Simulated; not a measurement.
The input, for the program:

```yaml
crystal:
  periodic: [false, false, false]
  atoms:
    - {symbol: C, position_ang: [0.000000, 0.000000, 1.589133]}
    - {symbol: P, position_ang: [0.000000, 0.000000, -0.006567]}
    - {symbol: H, position_ang: [0.000000, 0.000000, -1.582567]}
basis:
  gaussian: {orbitals: aug-cc-pVTZ}
correlation: {method: fci, electrons: all, diis_vectors: 12}
accuracy: high
scf: {lower_state_search: light}
```

```sh
$ dft run in.yaml --threads 1 --pin off --events-out ev --progress --plain --max-ram 2393MiB
```

(1) What does the program do with this input?

Results:

(1) Refused. The settings were drawn as a stress test.
```
Error: "diis_vectors" apply only to coupled cluster; leave them out
```

The run behind this (3 atoms in its input) lasted 0.03 s of wall time on one thread of Arm Neoverse V2. The host was shared, and the program was a development build.
